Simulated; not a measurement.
Chalcopyrite CuGaS2, treated with LDA (PAW).

Numerical settings: plane-wave cutoff 520 eV, 10×10×10 k mesh, Fermi–Dirac smearing 0.01 eV, no spin polarisation, scalar-relativistic PAW data made under PBE.

On both sides of the equilibrium volume: at 17.361 Å³/atom the pressure is 2.04 GPa and the direct gap at Γ 1.011 eV; at 18.070 Å³/atom they are -1.82 GPa and 0.799 eV. The fitted bulk modulus is 96.4 GPa.

Question: Work out the volume deformation potential of this gap and its pressure coefficient, in two ways.

Answer: a_V = dE_g/d ln V = (0.799 − 1.011)/ln(18.070/17.361) = -5.30 eV. Since dP = −B d ln V, dE_g/dP = −a_V/B = 55 meV/GPa. Straight from the pressures: (1.011 − 0.799)/(2.04 − (-1.82)) = 55 meV/GPa. At this level and over this range the gap at Γ widens under pressure.

Spin–orbit coupling is not included.
